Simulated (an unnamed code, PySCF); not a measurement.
Stretching the B2–F1 bond in BF3 (SMILES FB(F)F) (multiplicity 1 held, fragments rigid). Energies count from the point at 1.316 Å.
Geometry at that point (charge 0, multiplicity 1):
```xyz
4

F      1.18119    -0.57672     0.05550
B      0.00000     0.00000     0.00000
F     -1.08952    -0.73571    -0.05074
F     -0.09167     1.31243    -0.00475
```

Restricted levels (R-, RO-) in cc, def2 and unpolarised 6-31G sets keep to the state of the molecule at rest. Unrestricted levels (U-) break spin symmetry where that is lower. Levels need not reach the same state.

Correlated levels freeze the cores. Rows in 3-21G carry no dispersion term and start afresh at each structure.

The values were computed with the unnamed code (Gaussian orbitals); PySCF for 3-21G rows. Values without a source in brackets are computed.

Energies in kcal/mol.

```
R (Å)  R-HF/3-21G  R-PBE/cc-pVTZ  U-wB97X-V/cc-pVTZ  R-MP2/cc-pVTZ  U-SCS-MP2/cc-pVTZ  U-CCSD/cc-pVTZ
-----  ----------  -------------  -----------------  -------------  -----------------  --------------
1.053        88.1           69.8               68.0           67.8               67.7            66.1
1.184        18.3           13.6               12.5           12.3               12.3            11.5
1.316         0.0            0.0                0.0            0.0                0.0             0.0
1.447         7.1            5.8                7.2            7.5                7.5             8.3
1.579        25.8           19.8               23.0           23.4               23.4            25.1
1.776        61.3           45.6               51.5           52.2               52.1            55.0
1.973        96.5           70.9               79.8           80.5               80.2            84.1
2.302       147.0          106.2              120.3          120.7              148.6           125.6
2.631       187.3          132.1              147.2          151.2              166.0           152.7
3.026       224.9          153.3              162.6          177.0              171.9           165.1
3.552       259.7          169.8              170.4          196.2              173.8           168.5
4.210       283.7          180.0              172.6          200.7              174.3           169.2
```

Doubts at one or more of the structures used: a restricted determinant that unrestricted orbitals would lower (R-HF/3-21G, R-PBE/cc-pVTZ, R-MP2/cc-pVTZ); a spin-contaminated determinant (U-wB97X-V/cc-pVTZ, U-SCS-MP2/cc-pVTZ, U-CCSD/cc-pVTZ); T1 above 0.05 (U-CCSD/cc-pVTZ).

The unnamed code is a program for electronic structure.
